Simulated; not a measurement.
# Iodine, solid I2 (Cmce) under r²SCAN: ground state and equation of state, part 2 of 2

What does r²SCAN give for iodine in the solid I2 (Cmce) structure? We relax it, solve it on a dense k-mesh, switch on spin-orbit coupling, then scale the cell to 7 volumes from 88 to 112 % of the relaxed one and try a fit of the equation of state. The k-meshes are 5×5×2 for the relaxation; 8×8×3 for the dense run; 6×6×3 for spin-orbit coupling; 8×8×3 for the volumes. It starts from a measured cell (COD).

DFT, r2SCAN, plane waves (500 eV) with PAW, scalar-relativistic. The steps go on from the part before.

## Step 6: The cell scaled to 92 % of its volume

input.yaml

```yaml
crystal:
  lattice:
    - [3.7639785551, -2.2492117054, 0.0]
    - [3.7639785551, 2.2492117054, 0.0]
    - [0.0, 0.0, 9.6176734861]
  atoms:
    - { symbol: I, position: [0.8457315776, 0.1542684224, 0.1200270546] }
    - { symbol: I, position: [0.6542684224, 0.3457315776, 0.6200270546] }
    - { symbol: I, position: [0.1542684224, 0.8457315776, 0.8799729454] }
    - { symbol: I, position: [0.3457315776, 0.6542684224, 0.3799729454] }
hamiltonian:
  xc: r2scan
  pseudopotentials:
    kind: paw
    paw:
      I: "pseudopotentials/I.paw"
basis:
  ecutwfc: 500
  fft_grid_basis: typed
kpoints:
  mp_grid: { grid: [8, 8, 3], shift: [0, 0, 0] }
magnetization:
  spin_polarized: false
scf:
  occupations: { method: fermi_dirac, width: 0.05 }
output:
  stress: true
```

The log of the run, cut to the lines that bear on the results:

```text
[...]
Pseudopotentials: kind: paw
Pseudopotential: I, paw, valence charge 17, recommended cutoff 500 eV (meta_gga), <dir>
Functional definition: r2SCAN
[...]
Crystal: 4 atoms, lattice volume = 162.846 Å³
Basis set: ecut = 500 eV, 4119 PW (Γ), exchange–correlation on 128×128×288 points (64 copies of the dense FFT grid, shifted against one another)
Bands: 39, of which v1, the nominal top of the filled ones, is band 34 counted from 1 (33 counted from 0)
Symmetry: 8 space group operations
Space group: Cmce (ITA 64), of the structure as read, at distance tolerance 5.5e-5 Å
k-points: 42 of 192
[...]
SCF iter   1: F=—  HF=-30111.986840 eV  |F-HF|=—  |Δ(HF+E_count)|=         —  Δρ=2.96e-3  dr2=1.41e-2  dr2_τ=7.18e-3  ethr=1.77e-3  ⟨swp⟩=9.0  Hψ=7641  notcnv=0
[...]
SCF iter   7: F=-30111.993444 eV  HF=-30111.993444 eV  |F-HF|=1.01e-8  |Δ(HF+E_count)|=   8.12e-8  Δρ=3.57e-6  dr2=1.45e-8  dr2_τ=2.82e-10  ethr=1.47e-10  ⟨swp⟩=6.0  Hψ=5902  notcnv=0
[...]
SCF converged after 7 iterations
Free energy (F): -30111.993444 eV
[...]
E sigma→0 (E₀):  -30111.993444 eV
Entropy (-TS):   -0.000000 eV (-0.000 meV/atom)
Fermi energy:    5.944470 eV
[...]
--- Stress (GPa, compression-positive) ---
        0.428965       0.000000       0.000000
        0.000000       2.430505       0.000000
        0.000000       0.000000       4.544145
  P = ⅓ Tr σ = 2.4679 GPa (24.679 kbar)
```

It took 30 s on 1 thread of an x86-64 CPU, shared host; peak memory 1 GiB.

## Step 7: The cell scaled to 96 % of its volume

input.yaml: that of step 6 with these lines changed.

```diff
@@ -2,5 +2,5 @@
   lattice:
-    - [3.7639785551, -2.2492117054, 0.0]
-    - [3.7639785551, 2.2492117054, 0.0]
-    - [0.0, 0.0, 9.6176734861]
+    - [3.8177569431, -2.2813476429, 0.0]
+    - [3.8177569431, 2.2813476429, 0.0]
+    - [0.0, 0.0, 9.7550873869]
   atoms:
```

The log of the run, cut to the lines that bear on the results:

```text
[...]
[... 3 set-up lines as earlier in the session ...]
[...]
Crystal: 4 atoms, lattice volume = 169.926 Å³
Basis set: ecut = 500 eV, 4291 PW (Γ), exchange–correlation on 144×144×288 points (64 copies of the dense FFT grid, shifted against one another)
Bands: 39, of which v1, the nominal top of the filled ones, is band 34 counted from 1 (33 counted from 0)
[... 2 set-up lines as earlier in the session ...]
k-points: 42 of 192
[...]
SCF iter   1: F=—  HF=-30112.065569 eV  |F-HF|=—  |Δ(HF+E_count)|=         —  Δρ=2.93e-3  dr2=1.51e-2  dr2_τ=6.63e-3  ethr=1.77e-3  ⟨swp⟩=9.0  Hψ=7642  notcnv=0
[...]
SCF iter   7: F=-30112.070544 eV  HF=-30112.070544 eV  |F-HF|=7.54e-9  |Δ(HF+E_count)|=   1.28e-7  Δρ=3.25e-6  dr2=1.25e-8  dr2_τ=2.34e-10  ethr=1.47e-10  ⟨swp⟩=6.0  Hψ=6031  notcnv=0
[...]
SCF converged after 7 iterations
Free energy (F): -30112.070544 eV
[...]
E sigma→0 (E₀):  -30112.070544 eV
Entropy (-TS):   -0.000000 eV (-0.000 meV/atom)
Fermi energy:    5.330854 eV
[...]
--- Stress (GPa, compression-positive) ---
        0.190121       0.000000       0.000000
        0.000000       1.063149       0.000000
        0.000000       0.000000       1.977357
  P = ⅓ Tr σ = 1.0769 GPa (10.769 kbar)
```

Wall time 42 s (1 thread of an x86-64 CPU, shared host); peak memory 1.1 GiB.

## Step 8: The cell scaled to 100 % of its volume

input.yaml: that of step 7 with these lines changed.

```diff
@@ -2,5 +2,5 @@
   lattice:
-    - [3.8177569431, -2.2813476429, 0.0]
-    - [3.8177569431, 2.2813476429, 0.0]
-    - [0.0, 0.0, 9.7550873869]
+    - [3.8700614829, -2.3126028644, 0.0]
+    - [3.8700614829, 2.3126028644, 0.0]
+    - [0.0, 0.0, 9.8887353286]
   atoms:
```

The log of the run, cut to the lines that bear on the results:

```text
[...]
[... 3 set-up lines as earlier in the session ...]
[...]
Crystal: 4 atoms, lattice volume = 177.007 Å³
Basis set: ecut = 500 eV, 4507 PW (Γ), exchange–correlation on 144×144×300 points (64 copies of the dense FFT grid, shifted against one another)
Bands: 39, of which v1, the nominal top of the filled ones, is band 34 counted from 1 (33 counted from 0)
[... 2 set-up lines as earlier in the session ...]
k-points: 42 of 192
[...]
SCF iter   1: F=—  HF=-30112.089080 eV  |F-HF|=—  |Δ(HF+E_count)|=         —  Δρ=2.94e-3  dr2=1.64e-2  dr2_τ=6.21e-3  ethr=1.77e-3  ⟨swp⟩=9.2  Hψ=7587  notcnv=0
[...]
SCF iter   7: F=-30112.093002 eV  HF=-30112.093002 eV  |F-HF|=3.94e-9  |Δ(HF+E_count)|=   1.58e-7  Δρ=2.73e-6  dr2=1.00e-8  dr2_τ=1.74e-10  ethr=1.47e-10  ⟨swp⟩=6.0  Hψ=6047  notcnv=0
[...]
SCF converged after 7 iterations
Free energy (F): -30112.093002 eV
[...]
E sigma→0 (E₀):  -30112.093001 eV
Entropy (-TS):   -0.000001 eV (-0.000 meV/atom)
Fermi energy:    4.768072 eV
[...]
--- Stress (GPa, compression-positive) ---
        0.011018       0.000000       0.000000
        0.000000      -0.008850       0.000000
        0.000000       0.000000      -0.051469
  P = ⅓ Tr σ = -0.0164 GPa (-0.164 kbar)
```

Run time: 46 s. Hardware: 1 thread of an x86-64 CPU, shared host; peak memory 1.1 GiB.

## Step 9: The cell scaled to 104 % of its volume

input.yaml: that of step 8 with these lines changed.

```diff
@@ -2,5 +2,5 @@
   lattice:
-    - [3.8700614829, -2.3126028644, 0.0]
-    - [3.8700614829, 2.3126028644, 0.0]
-    - [0.0, 0.0, 9.8887353286]
+    - [3.9209891848, -2.3430353394, 0.0]
+    - [3.9209891848, 2.3430353394, 0.0]
+    - [0.0, 0.0, 10.0188651901]
   atoms:
```

The log of the run, cut to the lines that bear on the results:

```text
[...]
[... 3 set-up lines as earlier in the session ...]
[...]
Crystal: 4 atoms, lattice volume = 184.087 Å³
Basis set: ecut = 500 eV, 4699 PW (Γ), exchange–correlation on 144×144×300 points (64 copies of the dense FFT grid, shifted against one another)
Bands: 39, of which v1, the nominal top of the filled ones, is band 34 counted from 1 (33 counted from 0)
[... 1 set-up line as earlier in the session ...]
Space group: Cmce (ITA 64), of the structure as read, at distance tolerance 5.7e-5 Å
k-points: 42 of 192
[...]
SCF iter   1: F=—  HF=-30112.069521 eV  |F-HF|=—  |Δ(HF+E_count)|=         —  Δρ=2.97e-3  dr2=1.79e-2  dr2_τ=5.89e-3  ethr=1.77e-3  ⟨swp⟩=9.2  Hψ=7600  notcnv=0
[...]
SCF iter   7: F=-30112.072559 eV  HF=-30112.072559 eV  |F-HF|=1.43e-9  |Δ(HF+E_count)|=   1.63e-7  Δρ=1.95e-6  dr2=6.62e-9  dr2_τ=1.33e-10  ethr=1.47e-10  ⟨swp⟩=6.0  Hψ=6084  notcnv=0
[...]
SCF converged after 7 iterations
Free energy (F): -30112.072559 eV
[...]
E sigma→0 (E₀):  -30112.072558 eV
Entropy (-TS):   -0.000001 eV (-0.000 meV/atom)
Fermi energy:    4.250252 eV
[...]
--- Stress (GPa, compression-positive) ---
       -0.121957       0.000000       0.000000
        0.000000      -0.847535       0.000000
        0.000000       0.000000      -1.653006
  P = ⅓ Tr σ = -0.8742 GPa (-8.742 kbar)
```

Run time: 40 s. Hardware: 1 thread of an x86-64 CPU, shared host; peak memory 1.1 GiB.

## Step 10: The cell scaled to 108 % of its volume

input.yaml: that of step 9 with these lines changed.

```diff
@@ -2,5 +2,5 @@
   lattice:
-    - [3.9209891848, -2.3430353394, 0.0]
-    - [3.9209891848, 2.3430353394, 0.0]
-    - [0.0, 0.0, 10.0188651901]
+    - [3.9706272288, -2.3726971634, 0.0]
+    - [3.9706272288, 2.3726971634, 0.0]
+    - [0.0, 0.0, 10.145699733]
   atoms:
```

The log of the run, cut to the lines that bear on the results:

```text
[...]
[... 3 set-up lines as earlier in the session ...]
[...]
Crystal: 4 atoms, lattice volume = 191.167 Å³
Basis set: ecut = 500 eV, 4867 PW (Γ), exchange–correlation on 144×144×300 points (64 copies of the dense FFT grid, shifted against one another)
Bands: 39, of which v1, the nominal top of the filled ones, is band 34 counted from 1 (33 counted from 0)
[... 1 set-up line as earlier in the session ...]
Space group: Cmce (ITA 64), of the structure as read, at distance tolerance 5.8e-5 Å
k-points: 42 of 192
[...]
SCF iter   1: F=—  HF=-30112.016103 eV  |F-HF|=—  |Δ(HF+E_count)|=         —  Δρ=3.01e-3  dr2=1.97e-2  dr2_τ=5.65e-3  ethr=1.77e-3  ⟨swp⟩=9.1  Hψ=7542  notcnv=0
[...]
SCF iter   7: F=-30112.018499 eV  HF=-30112.018499 eV  |F-HF|=5.13e-9  |Δ(HF+E_count)|=   1.72e-7  Δρ=1.52e-6  dr2=6.06e-9  dr2_τ=1.59e-10  ethr=1.47e-10  ⟨swp⟩=6.0  Hψ=6126  notcnv=0
[...]
SCF converged after 7 iterations
Free energy (F): -30112.018499 eV
[...]
E sigma→0 (E₀):  -30112.018498 eV
Entropy (-TS):   -0.000003 eV (-0.001 meV/atom)
Fermi energy:    3.772324 eV
[...]
--- Stress (GPa, compression-positive) ---
       -0.219287       0.000000       0.000000
        0.000000      -1.501036       0.000000
        0.000000       0.000000      -2.913334
  P = ⅓ Tr σ = -1.5446 GPa (-15.446 kbar)
```

Run time: 37 s. Hardware: 1 thread of an x86-64 CPU, shared host; peak memory 1.2 GiB.

## Step 11: The cell scaled to 112 % of its volume

input.yaml: that of step 10 with these lines changed.

```diff
@@ -2,5 +2,5 @@
   lattice:
-    - [3.9706272288, -2.3726971634, 0.0]
-    - [3.9706272288, 2.3726971634, 0.0]
-    - [0.0, 0.0, 10.145699733]
+    - [4.0190542848, -2.4016353467, 0.0]
+    - [4.0190542848, 2.4016353467, 0.0]
+    - [0.0, 0.0, 10.2694399738]
   atoms:
```

The log of the run, cut to the lines that bear on the results:

```text
[...]
[... 3 set-up lines as earlier in the session ...]
[...]
Crystal: 4 atoms, lattice volume = 198.247 Å³
Basis set: ecut = 500 eV, 5059 PW (Γ), exchange–correlation on 144×144×300 points (64 copies of the dense FFT grid, shifted against one another)
Bands: 39, of which v1, the nominal top of the filled ones, is band 34 counted from 1 (33 counted from 0)
[... 2 set-up lines as earlier in the session ...]
k-points: 42 of 192
[...]
SCF iter   1: F=—  HF=-30111.936304 eV  |F-HF|=—  |Δ(HF+E_count)|=         —  Δρ=3.07e-3  dr2=2.17e-2  dr2_τ=5.46e-3  ethr=1.77e-3  ⟨swp⟩=9.0  Hψ=7486  notcnv=0
[...]
SCF iter   7: F=-30111.938243 eV  HF=-30111.938243 eV  |F-HF|=6.28e-9  |Δ(HF+E_count)|=   1.79e-7  Δρ=1.93e-6  dr2=9.82e-9  dr2_τ=2.71e-10  ethr=1.47e-10  ⟨swp⟩=6.0  Hψ=6130  notcnv=0
[...]
SCF converged after 7 iterations
Free energy (F): -30111.938243 eV
[...]
E sigma→0 (E₀):  -30111.938241 eV
Entropy (-TS):   -0.000005 eV (-0.001 meV/atom)
Fermi energy:    3.329941 eV
[...]
--- Stress (GPa, compression-positive) ---
       -0.289039       0.000000       0.000000
        0.000000      -2.006871       0.000000
        0.000000       0.000000      -3.899967
  P = ⅓ Tr σ = -2.0653 GPa (-20.653 kbar)
```

It took 49 s on 1 thread of an x86-64 CPU, shared host; peak memory 1.2 GiB.

## Step 12: The equation of state

All volumes keep the relaxed shape and fractional coordinates.

```
V (Å³/atom)  E − E₀ (meV/atom)  P from the stress (GPa)  P from the fit (GPa)  gap on the mesh (eV)
     38.941               61.5                     4.24                  4.24                  1.50
     40.712               24.9                     2.47                  2.47                  1.40
     42.482                5.6                     1.08                  1.08                  1.30
     44.252                0.0                    -0.02                 -0.02                  1.22
     46.022                5.1                    -0.87                 -0.87                  1.14
     47.792               18.6                    -1.54                 -1.54                  1.07
     49.562               38.7                    -2.07                 -2.07                  1.00
```

A third-order Birch-Murnaghan fit gives V₀ = 44.223 Å³/atom, B₀ = 24 GPa and B₀′ = 5.0; it misses no point by more than 0.02 meV/atom.

## Step 13: Results

This closing draws on all 2 parts.

```
                                     quantity                                  value
               space group (spins left aside)                          Cmce (No. 64)
                            conventional cell  a = 7.740 Å, b = 4.625 Å, c = 9.889 Å
                                       volume                         44.252 Å³/atom
                            shortest distance                                2.770 Å
                  against the measured volume                +7.5 % (41.149 Å³/atom)
                              gap on the mesh                                1.22 eV
gap with spin-orbit coupling, on another mesh                                1.10 eV
                                  V₀, B₀, B₀′            44.223 Å³/atom, 24 GPa, 5.0
```

**Reading.** r²SCAN puts the volume 7.5 % above the measured one. No dispersion term holds the layers, chains or molecules together, so the cell swells. It has a gap of 1.22 eV on the mesh. The mesh samples the bands at few points and may miss the band edges. With spin-orbit coupling the gap goes from 1.22 to 1.10 eV; the two meshes hold different k-points, and a band edge that one misses the other may hit, so the change says little about spin-orbit coupling. The total energy of the spin-orbit run lies +12.0 eV/atom from the scalar one, but the two kinds of run don't share a zero of energy: only differences within one kind count. B₀ comes out at 24 GPa; even scaling stretches the bonds with the cell, so it lies well above the modulus that a cell free to change shape would show.
